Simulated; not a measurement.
in.yaml

```yaml
crystal:
  periodic: [false, false, false]
  atoms:
    - {symbol: C, position_ang: [0.000000, -0.238604, 2.206612]}
    - {symbol: Ge, position_ang: [0.000000, 0.087182, 0.390206]}
    - {symbol: Si, position_ang: [0.000000, -0.172309, -1.887072]}
    - {symbol: H, position_ang: [0.000000, 1.361480, -1.833622]}
basis:
  gaussian: {orbitals: cc-pVDZ}
total_charge: 1
magnetization: {spin_polarized: false}
hamiltonian: {xc: {name: PBE0}}
correlation: {method: bccd_t, electrons: valence}
scf: {lower_state_search: off}
```

```sh
$ dft run in.yaml --threads 1 --pin off --events-out ev --progress --plain --max-ram 2393MiB
```

The program prints:

```
these checks for a lower state are left out or cut short: stability, starts, cluster_reference, orbital_swaps, neighbouring_geometries, increment
690 factors; integrals over basis functions are off by at most 1.2e-3 eV
mean field evaluation 1: about -65390.2979 eV, gradient 9.1e1 eV
mean field evaluation 2: about -65390.3469 eV, gradient 9.1e1 eV
mean field evaluation 4: about -65407.0101 eV, gradient 4.8e1 eV
mean field evaluation 8: about -65420.4043 eV, gradient 1.2e0 eV
mean field evaluation 16: about -65420.4300 eV, gradient 7.5e-3 eV
mean field -65420.42996890 eV, -2404.1564577970 hartree, gradient 6.1e-6 eV, S^2 0.000000; 0 other end points of the search recorded, 0 dependent functions left out
15 core orbitals not correlated: weight in the atoms' cores, before any rotation towards them, 1.000 or more for the frozen orbitals, at most 0.000 for the correlated occupied ones
reference -65365.36807264 eV, -2402.1329704318 hartree; 11, 11 occupied and 38, 38 virtual orbitals, 690 factors
second order -8.53053363 eV of doubles, -0.52484612 eV of singles
cycle   1  -8.65354791 eV  change    3.9e-1 eV  update   1.9e-1
cycle   2  -9.16641117 eV  change   -5.1e-1 eV  update   1.1e-1
cycle   3  -9.38083384 eV  change   -2.1e-1 eV  update   3.2e-2
cycle   4  -9.43771045 eV  change   -5.7e-2 eV  update   1.8e-2
cycle   5  -9.44458073 eV  change   -6.9e-3 eV  update   8.1e-3
cycle   6  -9.44979125 eV  change   -5.2e-3 eV  update   4.5e-3
cycle   7  -9.45050182 eV  change   -7.1e-4 eV  update   2.5e-3
cycle   8  -9.45014667 eV  change    3.6e-4 eV  update   1.5e-3
cycle   9  -9.45079083 eV  change   -6.4e-4 eV  update   9.1e-4
cycle  10  -9.45106927 eV  change   -2.8e-4 eV  update   6.6e-4
cycle  11  -9.45062411 eV  change    4.5e-4 eV  update   5.6e-4
cycle  12  -9.45137484 eV  change   -7.5e-4 eV  update   4.6e-4
cycle  13  -9.45098902 eV  change    3.9e-4 eV  update   3.1e-4
cycle  14  -9.45099372 eV  change   -4.7e-6 eV  update   1.9e-4
cycle  15  -9.45109373 eV  change   -1.0e-4 eV  update   9.3e-5
cycle  16  -9.45110589 eV  change   -1.2e-5 eV  update   5.1e-5
cycle  17  -9.45115389 eV  change   -4.8e-5 eV  update   3.1e-5
cycle  18  -9.45117920 eV  change   -2.5e-5 eV  update   1.7e-5
perturbative correction -0.61509345 eV, -0.0226042675 hartree
Total energy: -65375.43434530 eV, -2402.5028991287 hartree
Checks for a lower state left out: stability, starts, cluster_reference, orbital_swaps, neighbouring_geometries, increment
```

Ran on 1 thread of Arm Neoverse N1, shared host: 5 s wall, 0.15 GiB peak host memory.
